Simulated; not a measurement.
Basis-set extrapolation for `C/C=C/C(F)F` (PBE0-D4/def2-TZVP geometry, frozen core). Multiplicity 1, RHF reference.

```csv
,def2-TZVPP,def2-QZVPP
HF,-353.974326,-353.989870
MP2 correlation,-1.154293,-1.245052
CCSD(T) correlation,-1.234210,not run
```

Energies in hartree. Use E(X) = E(∞) + A·exp(−7.88·√X) for Hartree–Fock and E(X) = E(∞) + B·X^(−2.97) for correlation, with X = 3 and 4, and add CCSD(T) minus MP2 of the smaller set to the MP2 limit.

What is the CCSD(T) energy at the basis-set limit?

HF limit: -353.989870 + (-0.015544) × 0.13774 = -353.99201. MP2 limit: -1.245052 + (-0.090759) × 0.74074 = -1.31228. Higher-order term: -1.234210 − (-1.154293) = -0.07992. Total: -355.38421 hartree, 461.2 kJ/mol below CCSD(T)/def2-TZVPP.

Wall-clock time of a run on this molecule: CCSD(T)/def2-TZVPP single point, 5.3 min. It ran on 4 threads of Arm Neoverse V1. Shared host; development build.
